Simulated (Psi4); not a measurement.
**C2H5NO (Acetaldoxime): MP3/def2-SVP**

Aim: the energy change on altering one bond length of C2H5NO (Acetaldoxime) at MP3/def2-SVP, from 2 runs. 

Program for the calculation: Psi4 1.11.

## Step 1: The system as given

The species is C2H5NO (9 atoms), meant as a singlet with charge 0. As SMILES, `C/C=N/O`. The coordinates come from a PBE0-D4/def2-TZVP relaxation. This is one conformer, not always the lowest.

Bond lengths: C1–C2 1.484 Å, C2–N3 1.265 Å, N3–O4 1.386 Å, C1–H5 1.094 Å, C1–H6 1.090 Å, C1–H7 1.094 Å, C2–H8 1.092 Å, O4–H9 0.961 Å. Some angles: C1–C2–N3 120.1°, C2–N3–O4 111.8°, C1–C2–H8 119.8°, N3–C2–H8 120.1°, C2–C1–H5 110.7°, C2–C1–H6 110.4°, C2–C1–H7 110.7°, N3–O4–H9 102.9°, H5–C1–H6 109.0°, H5–C1–H7 107.0°.

## Step 2: A single-point energy at MP3/def2-SVP

Input file job.inp:

```
memory 2.2 GB

molecule {
  0 1
  C
  C 1 r2
  N 2 r3 1 a3
  O 3 r4 2 a4 1 d4
  H 1 r5 2 a5 3 d5
  H 1 r6 5 a6 2 d6
  H 1 r7 6 a7 5 d7
  H 2 r8 3 a8 4 d8
  H 4 r9 3 a9 2 d9

  r2 = 1.483986
  r3 = 1.265247
  a3 = 120.11571
  r4 = 1.385579
  a4 = 111.78489
  d4 = 179.99702
  r5 = 1.094056
  a5 = 110.65456
  d5 = -120.77909
  r6 = 1.089724
  a6 = 109.01471
  d6 = -121.62904
  r7 = 1.094045
  a7 = 109.01679
  d7 = 116.46262
  r8 = 1.092368
  a8 = 120.06118
  d8 = -0.00047
  r9 = 0.960862
  a9 = 102.94959
  d9 = 179.9984
  symmetry c1
}

set globals {
  basis           def2-SVP
  puream          true
  e_convergence   1e-09
  d_convergence   1e-08
  scf_type        pk
  num_frozen_docc 4
  mp_type         conv
}

result, w = energy("mp3", return_wfn=True)
```

The run is started by

```sh
$ psi4 -i job.inp -o job.out -n 1
```

job.out:

```text
[...]
  Running in c1 symmetry.
[...]
  Nuclear repulsion =  118.021252940373714
[...]
  Multiplicity = 1
[...]
  Nalpha       = 16
  Nbeta        = 16
[...]
    Number of basis functions: 81
[...]
   @RHF iter   1:  -207.64029692099413   -7.09710e-01   4.67145e-03 ADIIS/DIIS
[...]
   @RHF iter  13:  -207.72871910384947   -1.36424e-12   3.11446e-09 DIIS
[...]
    Orbital Energies [Eh]
    ---------------------
    Doubly Occupied:
       1A    -20.582890     2A    -15.613054     3A    -11.274658
       4A    -11.238207     5A     -1.409733     6A     -1.151253
       7A     -0.973358     8A     -0.769184     9A     -0.719688
      10A     -0.652182    11A     -0.606969    12A     -0.567579
      13A     -0.565893    14A     -0.543820    15A     -0.437838
      16A     -0.385789
[...]
  @RHF Final Energy:  -207.72871910384947
   => Energetics <=
    Nuclear Repulsion Energy =            118.0212529403737136
    One-Electron Energy =                -516.5157518348142958
    Two-Electron Energy =                 190.7657797905911252
    Total Energy =                       -207.7287191038494711
[...]
 Multipole Moments:
 ------------------------------------------------------------------------------------
     Multipole            Electronic (a.u.)      Nuclear  (a.u.)        Total (a.u.)
 ------------------------------------------------------------------------------------
 L = 1.  Multiply by 2.5417464519 to convert [e a0] to [Debye]
 Dipole X            :         -0.0000260            0.0000258           -0.0000002
 Dipole Y            :         -1.4781564            1.6533955            0.1752391
 Dipole Z            :          3.8330933           -4.1525853           -0.3194920
 Magnitude           :                                                    0.3643953
[...]
	SCS-MP2 Total Energy (a.u.)        :  -208.34774944556227
	SOS-MP2 Total Energy (a.u.)        :  -208.34336572727733
[...]
	SOS-PI-MP2 Total Energy (a.u.)     :  -208.39064623677177
[...]
	MP2 Total Energy (a.u.)            :  -208.35651688213218
[...]
	SCS-MP3 Total Energy (a.u.)        :  -208.35453068545544
[...]
	MP3 Total Energy (a.u.)            :  -208.38364184170487
[...]
```

Run time: 11 s. Hardware: 1 thread of Intel Xeon Platinum 8259CL at 2.50GHz (Skylake/Cascade Lake), shared host; peak memory 0.46 GiB.

## Step 3: The distorted shape at the same level

Input file input.dat:

```
memory 2.2 GB

molecule molecule1 {
  0 1
  C     -1.312093     0.278007     0.367237
  C     -0.471743    -0.529423    -0.551503
  N      0.789067    -0.432543    -0.508823
  O      1.400087    -1.259653    -1.437463
  H     -1.932513    -0.370443     0.992977
  H     -0.373670     1.207730     1.329990
  H     -1.991993     0.922567    -0.197753
  H     -0.944563    -1.208023    -1.265093
  H      2.334907    -1.087543    -1.296943
  symmetry c1
  no_reorient
  no_com
}

set globals {
  basis           def2-SVP
  reference       rhf
  puream          true
  e_convergence   1e-09
  d_convergence   1e-08
  scf_type        pk
  num_frozen_docc 4
  mp_type         conv
}

e_tot = energy("mp3")
```

The run is started by

```sh
$ psi4 input.dat output.dat -n 1
```

output.dat:

```text
[...]
  Running in c1 symmetry.
[...]
  Nuclear repulsion =  116.460086521186639
[...]
  Multiplicity = 1
[...]
  Nalpha       = 16
  Nbeta        = 16
[...]
    Number of basis functions: 81
[...]
   @RHF iter   1:  -207.54545351473655   -8.78514e-01   4.63090e-03 ADIIS/DIIS
[...]
   @RHF iter  13:  -207.64259262316574   -2.04636e-12   3.58680e-09 DIIS
[...]
    Orbital Energies [Eh]
    ---------------------
    Doubly Occupied:
       1A    -20.585674     2A    -15.617550     3A    -11.286626
       4A    -11.281147     5A     -1.412957     6A     -1.153501
       7A     -0.962204     8A     -0.762398     9A     -0.723250
      10A     -0.647142    11A     -0.613231    12A     -0.575661
      13A     -0.573364    14A     -0.443144    15A     -0.436614
      16A     -0.389426
[...]
  @RHF Final Energy:  -207.64259262316574
   => Energetics <=
    Nuclear Repulsion Energy =            116.4600865211866392
    One-Electron Energy =                -513.2775800636327403
    Two-Electron Energy =                 189.1749009192803328
    Total Energy =                       -207.6425926231657400
[...]
 Multipole Moments:
 ------------------------------------------------------------------------------------
     Multipole            Electronic (a.u.)      Nuclear  (a.u.)        Total (a.u.)
 ------------------------------------------------------------------------------------
 L = 1.  Multiply by 2.5417464519 to convert [e a0] to [Debye]
 Dipole X            :         -6.2577445            5.8833165           -0.3744280
 Dipole Y            :         28.5960451          -28.6279014           -0.0318562
 Dipole Z            :         31.3608340          -31.3767915           -0.0159574
 Magnitude           :                                                    0.3761194
[...]
	SCS-MP2 Total Energy (a.u.)        :  -208.26992857663672
	SOS-MP2 Total Energy (a.u.)        :  -208.26611169707689
[...]
	SOS-PI-MP2 Total Energy (a.u.)     :  -208.31407470276235
[...]
	MP2 Total Energy (a.u.)            :  -208.27756233575647
[...]
	SCS-MP3 Total Energy (a.u.)        :  -208.27683516654110
[...]
	MP3 Total Energy (a.u.)            :  -208.30518869537400
[...]
```

It took 13 s on 1 thread of Intel Xeon Platinum 8259CL at 2.50GHz (Skylake/Cascade Lake), shared host; peak memory 0.46 GiB.

## Step 4: Summary of results

At MP3/def2-SVP, 4 core orbitals frozen:

```
                                                         quantity          value
                                        first shape: total energy  -208.38364 Eh
                 first shape: HOMO energy (Hartree–Fock orbitals)      -10.50 eV
                 first shape: LUMO energy (Hartree–Fock orbitals)        4.66 eV
               first shape: HOMO–LUMO gap (Hartree–Fock orbitals)       15.16 eV
         first shape: correlation energy (4 core orbitals frozen)     -654.9 mEh
                                    distorted shape: total energy  -208.30519 Eh
             distorted shape: HOMO energy (Hartree–Fock orbitals)      -10.60 eV
             distorted shape: LUMO energy (Hartree–Fock orbitals)        3.63 eV
           distorted shape: HOMO–LUMO gap (Hartree–Fock orbitals)       14.23 eV
     distorted shape: correlation energy (4 core orbitals frozen)     -662.6 mEh
energy change with the C1–H6 bond stretched from 1.090 to 1.635 Å       2.135 eV
```

In words: With the C1–H6 bond stretched from 1.090 to 1.635 Å the energy rises by 2.13 eV (49 kcal/mol). The first shape isn't relaxed at this level, so the change isn't measured from a minimum.
